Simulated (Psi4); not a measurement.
# [NO3]− (nitrate) at M06-L/aug-cc-pVDZ

What is the energy change on altering one bond length of [NO3]− (nitrate) at M06-L/aug-cc-pVDZ? 

The calculation is run with Psi4 1.11.

## Step 1: Starting point

[NO3]−: 4 atoms, total charge -1, spin state singlet. As SMILES, `O=[N+]([O-])[O-]`. The shape is that of a PBE0-D4/def2-TZVPD optimisation.

Bond lengths: O1–N2 1.247 Å, N2–O3 1.247 Å, N2–O4 1.247 Å. Angles: O1–N2–O3 120.0°, O1–N2–O4 120.0°, O3–N2–O4 120.0°.

## Step 2: The energy at M06-L/aug-cc-pVDZ

input.dat

```
memory 1600 mb

molecule molecule1 {
  -1 1
  O      0.296520     0.524040     1.091530
  N      0.000000     0.000000     0.000000
  O      0.470440    -1.113360    -0.305120
  O     -0.766950     0.589330    -0.786420
  symmetry c1
}

set {
  reference rks
  puream true
  e_convergence 1e-09
  d_convergence 1e-08
  scf_type pk
  dft_radial_points 99
  dft_spherical_points 590
}

energy_value, wavefunction = energy("m06-l/aug-cc-pVDZ", return_wfn=True)
oeprop(wavefunction, "DIPOLE", "MAYER_INDICES", "QUADRUPOLE")
```

Launch:

```
$ psi4 -n 1 input.dat output.dat
```

output.dat:

```text
Psi4 1.11 release

   => Loading Basis Set <=

    Name: AUG-CC-PVDZ
    Role: ORBITAL
    Keyword: BASIS

         ---------------------------------------------------------
                                   SCF
                              RKS Reference
                        1 Threads,   1525 MiB Core
         ---------------------------------------------------------

  ==> Geometry <==

    Molecular point group: c1
    Full point group: C1

    Geometry (in Angstrom), charge = -1, multiplicity = 1:

       Center              X                  Y                   Z               Mass
    ------------   -----------------  -----------------  -----------------  -----------------
         O            0.296517419668     0.524037419668     1.091532580332    15.994914619570
         N           -0.000002580332    -0.000002580332     0.000002580332    14.003074004430
         O            0.470437419668    -1.113362580332    -0.305117419668    15.994914619570
         O           -0.766952580332     0.589327419668    -0.786417419668    15.994914619570

  Running in c1 symmetry.

  Rotational constants: A =      0.45215  B =      0.45214  C =      0.22607 [cm^-1]
  Rotational constants: A =  13555.02125  B =  13554.91564  C =   6777.48422 [MHz]
  Nuclear repulsion =  118.372543486432107

  Charge       = -1
  Multiplicity = 1
  Electrons    = 32
  Nalpha       = 16
  Nbeta        = 16

  ==> Algorithm <==

  SCF Algorithm Type is PK.
  DIIS enabled.
  MOM disabled.
  Fractional occupation disabled.
  Guess Type is SAD.
  Energy threshold   = 1.00e-09
  Density threshold  = 1.00e-08
  Integral threshold = 1.00e-12

  ==> Primary Basis <==

  Basis Set: AUG-CC-PVDZ
    Blend: AUG-CC-PVDZ
    Number of shells: 36
    Number of basis functions: 92
    Number of Cartesian functions: 100
    Spherical Harmonics?: true
    Max angular momentum: 2

  ==> DFT Potential <==

   => LibXC <=

    Version 7.1.2

   => Composite Functional: M06-L <=

    M06-L Meta-GGA XC Functional

    Deriv               =              1
    GGA                 =           TRUE
    Meta                =           TRUE

    Exchange Hybrid     =          FALSE
    MP2 Hybrid          =          FALSE

   => Exchange Functionals <=

    1.0000   XC_MGGA_X_M06_L

   => Correlation Functionals <=

    1.0000   XC_MGGA_C_M06_L

   => LibXC Density Thresholds  <==

    XC_MGGA_C_M06_L:  1.00E-12
    XC_MGGA_X_M06_L:  1.00E-15

   => Molecular Quadrature <=

    Radial Scheme          =       TREUTLER
    Pruning Scheme         =           NONE
    Nuclear Scheme         =       TREUTLER

    Blocking Scheme        =         OCTREE
    BS radius alpha        =              1
    Pruning alpha          =              1
    Radial Points          =             99
    Spherical Points       =            590
    Total Points           =         228389
    Total Blocks           =           1734
    Max Points             =            256
    Max Functions          =             92
    Weights Tolerance      =       1.00E-15

  ==> Integral Setup <==

  Using in-core PK algorithm.
   Calculation information:
      Number of atoms:                   4
      Number of AO shells:              36
      Number of primitives:            100
      Number of atomic orbitals:       100
      Number of basis functions:        92

      Integral cutoff                 1.00e-12
      Number of threads:                 1

  Performing in-core PK
  Using 18305562 doubles for integral storage.
  We computed 222048 shell quartets total.
  Whereas there are 222111 unique shell quartets.

  ==> DiskJK: Disk-Based J/K Matrices <==

    J tasked:                  Yes
    K tasked:                   No
    wK tasked:                  No
    Memory [MiB]:              546
    Schwarz Cutoff:          1E-12

  Cached 33.3% of DFT collocation blocks in 0.484 [GiB].

  Minimum eigenvalue in the overlap matrix is 5.6012684904E-04.
  Reciprocal condition number of the overlap matrix is 8.4845202344E-05.
    Using symmetric orthogonalization.

  ==> Pre-Iterations <==

  SCF Guess: Superposition of Atomic Densities via on-the-fly atomic UHF (no occupation information).

   -------------------------
    Irrep   Nso     Nmo
   -------------------------
     A         92      92
   -------------------------
    Total      92      92
   -------------------------

  ==> Iterations <==

                        Total Energy        Delta E     RMS |[F,P]|

   @RKS iter SAD:  -279.99740789586053   -2.79997e+02   0.00000e+00
   @RKS iter   1:  -280.12526836756092   -1.27860e-01   9.09620e-03 ADIIS/DIIS
   @RKS iter   2:  -279.61729898007121    5.07969e-01   1.50521e-02 ADIIS/DIIS
   @RKS iter   3:  -280.38304607495462   -7.65747e-01   1.05540e-03 ADIIS/DIIS
   @RKS iter   4:  -280.38500010673511   -1.95403e-03   7.96647e-04 ADIIS/DIIS
   @RKS iter   5:  -280.38721502638225   -2.21492e-03   6.91162e-05 DIIS
   @RKS iter   6:  -280.38723390272401   -1.88763e-05   9.97037e-06 DIIS
   @RKS iter   7:  -280.38723433112301   -4.28399e-07   1.48261e-06 DIIS
   @RKS iter   8:  -280.38723431389616    1.72269e-08   2.72972e-06 DIIS
   @RKS iter   9:  -280.38723434002833   -2.61322e-08   1.15290e-07 DIIS
   @RKS iter  10:  -280.38723434014179   -1.13459e-10   1.41472e-08 DIIS
   @RKS iter  11:  -280.38723434014241   -6.25278e-13   5.66202e-10 DIIS
  Energy and wave function converged.

  ==> Post-Iterations <==

   Electrons on quadrature grid:
      Ntotal   =   32.0000001061 ; deviation = 1.061e-07

    Orbital Energies [Eh]
    ---------------------

    Doubly Occupied:

       1A    -18.763030     2A    -18.763025     3A    -18.763021
       4A    -14.212535     5A     -0.989506     6A     -0.775399
       7A     -0.775399     8A     -0.356982     9A     -0.283417
      10A     -0.259754    11A     -0.259753    12A     -0.059905
      13A     -0.059904    14A     -0.050141    15A     -0.050140
      16A      0.013775

    Virtual:

      17A      0.163253    18A      0.195343    19A      0.219540
      20A      0.219541    21A      0.269524    22A      0.334097
      23A      0.341368    24A      0.341370    25A      0.349137
      26A      0.349138    27A      0.397841    28A      0.397842
      29A      0.401359    30A      0.402320    31A      0.416957
      32A      0.481791    33A      0.525889    34A      0.525893
      35A      0.588923    36A      0.588924    37A      0.794650
      38A      0.811868    39A      0.811882    40A      0.980470
      41A      0.980483    42A      1.026865    43A      1.045623
      44A      1.045629    45A      1.046464    46A      1.175283
      47A      1.175284    48A      1.181633    49A      1.182129
      50A      1.182133    51A      1.228384    52A      1.253707
      53A      1.253719    54A      1.264653    55A      1.280807
      56A      1.352726    57A      1.352729    58A      1.423809
      59A      1.423829    60A      1.450719    61A      1.701242
      62A      1.868998    63A      1.869009    64A      1.901549
      65A      2.042309    66A      2.042336    67A      2.243020
      68A      2.243041    69A      2.301635    70A      2.323766
      71A      2.323772    72A      2.528358    73A      2.635862
      74A      2.635867    75A      3.377337    76A      3.377354
      77A      3.490015    78A      3.490030    79A      3.499100
      80A      3.524598    81A      3.528791    82A      3.549920
      83A      3.549925    84A      3.551086    85A      3.618611
      86A      3.761145    87A      3.761156    88A      3.796970
      89A      3.796975    90A      4.071736    91A      4.071744
      92A      4.282312

    Final Occupation by Irrep:
              A
    DOCC [    16 ]
    NA   [    16 ]
    NB   [    16 ]

  @RKS Final Energy:  -280.38723434014241

   => Energetics <=

    Nuclear Repulsion Energy =            118.3725434864321073
    One-Electron Energy =                -627.4724690721124034
    Two-Electron Energy =                 261.5517342052091863
    DFT Exchange-Correlation Energy =     -32.8390429596712963
    Empirical Dispersion Energy =           0.0000000000000000
    VV10 Nonlocal Energy =                  0.0000000000000000
    Total Energy =                       -280.3872343401424132

Computation Completed

Properties will be evaluated at   0.000000,   0.000000,   0.000000 [a0]

Properties computed using the SCF density matrix

 Multipole Moments:

 ------------------------------------------------------------------------------------
     Multipole            Electronic (a.u.)      Nuclear  (a.u.)        Total (a.u.)
 ------------------------------------------------------------------------------------

 L = 1.  Multiply by 2.5417464519 to convert [e a0] to [Debye]
 Dipole X            :         -0.0000092            0.0000000           -0.0000092
 Dipole Y            :          0.0000095            0.0000000            0.0000095
 Dipole Z            :          0.0000007           -0.0000000            0.0000007
 Magnitude           :                                                    0.0000132

 ------------------------------------------------------------------------------------

	total time  =         13 seconds =       0.22 minutes

Properties will be evaluated at   0.000000,   0.000000,   0.000000 [a0]
OEProp: No title given, name of density matrix used for the following properties is 'SCF density'

 Multipole Moments:

 ------------------------------------------------------------------------------------
     Multipole            Electronic (a.u.)      Nuclear  (a.u.)        Total (a.u.)
 ------------------------------------------------------------------------------------

 L = 1.  Multiply by 2.5417464519 to convert [e a0] to [Debye]
 Dipole X            :         -0.0000092            0.0000000           -0.0000092
 Dipole Y            :          0.0000095            0.0000000            0.0000095
 Dipole Z            :          0.0000007           -0.0000000            0.0000007
 Magnitude           :                                                    0.0000132

 L = 2.  Multiply by 1.3450342976 to convert [e a0^2] to [Debye ang]
 Quadrupole XX       :        -44.5319876           25.6388229          -18.8931647
 Quadrupole XY       :         25.4484350          -23.4366808            2.0117542
 Quadrupole XZ       :        -24.2974949           22.3767105           -1.9207844
 Quadrupole YY       :        -74.4375027           53.1802477          -21.2572550
 Quadrupole YZ       :        -13.9051561           12.8059209           -1.0992352
 Quadrupole ZZ       :        -75.7247115           54.3656730          -21.3590385
 Traceless XX        :         20.3660797          -18.7560916            1.6099880
 Traceless YY        :         -9.5394354            8.7853332           -0.7541022
 Traceless ZZ        :        -10.8266443            9.9707585           -0.8558858

 ------------------------------------------------------------------------------------

  Mayer Bond Indices:

  Irrep: 1 Size: 4 x 4

                 1                   2                   3                   4

    1     0.00000000000000     1.16156090741441     0.09068992305658     0.09069177184065
    2     1.16156090741441     0.00000000000000     1.16156428240955     1.16164455059990
    3     0.09068992305658     1.16156428240955     0.00000000000000     0.09068781400943
    4     0.09069177184065     1.16164455059990     0.09068781400943     0.00000000000000

  Atomic Valences:

 #  #
 Irrep: 1
      1:    1.342942602311634
      2:    3.484769740423859
      3:    1.342942019475551
      4:    1.343024136449979

    Psi4 run time: 0:00:12.71
```

Run time: 14 s. Hardware: 1 thread of AMD EPYC 9R45 (Zen 5), shared host; peak memory 0.86 GiB.

[end of part 1 of 2]
